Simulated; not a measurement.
Single point on trans-ethylamine with one extra electron (doublet). Ethylamine has no bound valence anion: the finite basis holds the extra electron on the molecule, so the energy depends on how diffuse the basis is and is not that of a stable anion.

Input (PBE0/def2-TZVPD):

Input:
```yaml
crystal:
  periodic: [false, false, false]
  atoms:
    - {symbol: C, position_ang: [1.21013508, -0.36745904, -0.00201603]}
    - {symbol: C, position_ang: [0.00594134, 0.57336340, -0.00022751]}
    - {symbol: N, position_ang: [-1.30565618, -0.07401790, 0.00235316]}
    - {symbol: H, position_ang: [2.15083117, 0.18965263, -0.00390203]}
    - {symbol: H, position_ang: [1.20276946, -1.01094548, 0.88157958]}
    - {symbol: H, position_ang: [1.19962331, -1.01161389, -0.88509263]}
    - {symbol: H, position_ang: [0.05020044, 1.22835584, -0.87435923]}
    - {symbol: H, position_ang: [0.05331264, 1.22901704, 0.87324517]}
    - {symbol: H, position_ang: [-1.40535207, -0.67057564, 0.81648160]}
    - {symbol: H, position_ang: [-1.40825028, -0.67119137, -0.81096339]}
basis:
  gaussian:
    orbitals: def2-TZVPD
hamiltonian:
  xc: {name: PBE0}
total_charge: -1
magnetization: {spin_polarized: true, initial_magnetization: 1}
```

Output:

```
WARN dft: RAYON_NUM_THREADS=4 ignored (pool sized by the plan → 4); use --threads N
Functional definition: PBE0
integrals: 0.06 GiB planned
884 factors; their error is unknown
mean field: 0.88 GiB planned
mean field evaluation 1: about -3671.0161 eV, gradient 2.4e1 eV
mean field evaluation 2: about -3670.0173 eV, gradient 2.9e1 eV
mean field evaluation 4: about -3673.7937 eV, gradient 1.5e0 eV
mean field evaluation 8: about -3673.8091 eV, gradient 5.7e-2 eV
mean field evaluation 16: about -3673.7738 eV, gradient 9.7e-3 eV
mean field evaluation 32: about -3673.0466 eV, gradient 2.0e0 eV
mean field evaluation 64: about -3672.9937 eV, gradient 4.0e0 eV
integrals: 0.23 GiB planned
a density is far from that of the atoms, so the factors are made again for it
1261 factors; integrals over basis functions are off by at most 9.5e-4 eV
mean field: 1.16 GiB planned
mean field -3673.77378566 eV, -135.0086964497 hartree, gradient 2.3e-5 eV, S^2 0.750281; 0 other end points of the search recorded, 0 dependent functions left out
reference -3673.77381817 eV, -135.0086976446 hartree; 14, 13 occupied and 160, 161 virtual orbitals, 1261 factors
Total energy: -3673.77381817 eV, -135.0086976446 hartree
```
